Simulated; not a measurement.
Geometry (Å), basis def2-TZVP:
```xyz
9

C     -0.00305    -0.15641     2.06745
C     -0.00102    -0.05593     0.70609
C      0.00081     0.03229    -0.51321
C      0.00286     0.15186    -1.95874
H     -0.93122    -0.20490     2.62122
H      0.92348    -0.19047     2.62505
H     -0.00468     1.20230    -2.26612
H      0.89182    -0.31201    -2.39299
H     -0.87698    -0.32578    -2.39664
```

Output of a run of the program:

```
Functional definition: PBE0
integrals: 0.05 GiB planned
940 factors; their error is unknown
mean field: 0.70 GiB planned
mean field evaluation 1: about -4216.1091 eV, gradient 3.7e1 eV
mean field evaluation 2: about -4216.9099 eV, gradient 3.4e1 eV
mean field evaluation 4: about -4222.8089 eV, gradient 2.9e0 eV
mean field evaluation 8: about -4222.8518 eV, gradient 1.3e-1 eV
mean field evaluation 16: about -4222.8503 eV, gradient 5.0e-4 eV
mean field -4222.85031234 eV, -155.1868866277 hartree, gradient 3.0e-5 eV, S^2 0.775460; 0 other end points of the search recorded, 0 dependent functions left out
reference -4222.85034103 eV, -155.1868876822 hartree; 15, 14 occupied and 139, 140 virtual orbitals, 940 factors
Total energy: -4222.85034103 eV, -155.1868876822 hartree
```

Question: Write an input that produces this run.

Answer: This is not unique; one that fits is 
Input:
```yaml
crystal:
  periodic: [false, false, false]
  atoms:
    - {symbol: C, position_ang: [-0.00304570, -0.15641480, 2.06744886]}
    - {symbol: C, position_ang: [-0.00102067, -0.05592749, 0.70608771]}
    - {symbol: C, position_ang: [0.00080695, 0.03228757, -0.51321328]}
    - {symbol: C, position_ang: [0.00285697, 0.15186452, -1.95874397]}
    - {symbol: H, position_ang: [-0.93121596, -0.20490266, 2.62122401]}
    - {symbol: H, position_ang: [0.92347531, -0.19046764, 2.62504838]}
    - {symbol: H, position_ang: [-0.00468476, 1.20230164, -2.26611604]}
    - {symbol: H, position_ang: [0.89181721, -0.31201186, -2.39299250]}
    - {symbol: H, position_ang: [-0.87697708, -0.32577834, -2.39663976]}
basis:
  gaussian:
    orbitals: def2-TZVP
hamiltonian:
  xc: {name: PBE0}
magnetization: {spin_polarized: true, initial_magnetization: 1}
```
